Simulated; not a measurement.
Antifluorite Na2Se, treated with B3LYP (VWN-RPA form) (plane waves, PAW).

Settings: plane-wave cutoff 460 eV, 6×6×6 k mesh, Fermi–Dirac smearing 0.01 eV, scalar-relativistic PAW data made under PBE.

Pressure at four volumes; x = ln(V/26.731 Å³). One pressure is withheld.

```tsv
V (Å³/atom)	x	P (GPa)
25.395	-0.0513	1.424
26.731	0.0000	0.025
27.400	0.0247	-0.547
28.068	0.0488	?
```

Pass a parabola P(x) through the three rows shown, estimate the bulk modulus and its pressure derivative near zero pressure, and predict the withheld pressure.

Slopes between the rows: (0.025 − (1.424))/(0.0000 − (-0.0513)) = -27.27 and (-0.547 − (0.025))/(0.0247 − (0.0000)) = -23.16 GPa. Their difference over the span 0.0760 is c = 4.11/0.0760 = 54.1 GPa, so P(x) = 1.424 + (-27.27)(x − (-0.0513)) + 54.1 (x − (-0.0513))(x − (0.0000)). At the middle row B = −dP/dx = −[-27.27 + 54.1 × 0.0513] = 24.5 GPa, and B′ = dB/dP = 2c/B = 4.4. At x = 0.0488 the parabola gives -1.041 GPa; the run gives -1.049 GPa. The Birch–Murnaghan fit to the energies at all volumes has B0 = 24.3 GPa and B′ = 4.2.
